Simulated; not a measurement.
Worked example: HOF + C4H11N → H3NO + C4H9F

Species: HOF (hypofluorous acid) `OF`, singlet; C4H11N `CCCCN`, singlet; H3NO (hydroxylamine) `NO`, singlet; C4H9F (1-fluorobutane) `CCCCF`, singlet. The partners trade F for NH2: O–F and C–NH2 bonds give way to O–NH2 and C–F.

Shapes, held fixed at every level: PBE0-D4/def2-TZVP. Flexible molecules stand in one conformer, not always the lowest. Programs: an electronic-structure code. Electronic energies: no zero-point or thermal term.

At CCSD(T)/CBS estimate; 1 Eh = 2625.50 kJ/mol:

```
species  energy (Eh)
    HOF  -175.427747
 C4H11N  -213.537667
   H3NO  -131.613501
  C4H9F  -257.423268
```

Question: Work out ΔE of the reaction at this level.

Answer: 
1. Products less reactants: (-131.613501) + (-257.423268) − [(-175.427747) + (-213.537667)] = -0.071355 Eh = -187.3 kJ/mol.

Other levels give -220.9 (HF/def2-TZVPP) to -183.4 kJ/mol (r2SCAN-D4/def2-TZVPP). No measured value is set beside it here. The CBS estimate extrapolates MP2 from def2-TZVPP and def2-QZVPP and adds CCSD(T) − MP2 in the triple-zeta set, cores frozen.

Timing: 23 of the runs behind this (inputs of 3 to 16 atoms) took 0.3 s to 5.5 min of wall time each (median 2.7 s), on 2 to 4 threads of various AMD EPYC, Arm Neoverse and Intel Xeon processors. The hosts were shared with other jobs. The program was a development build.
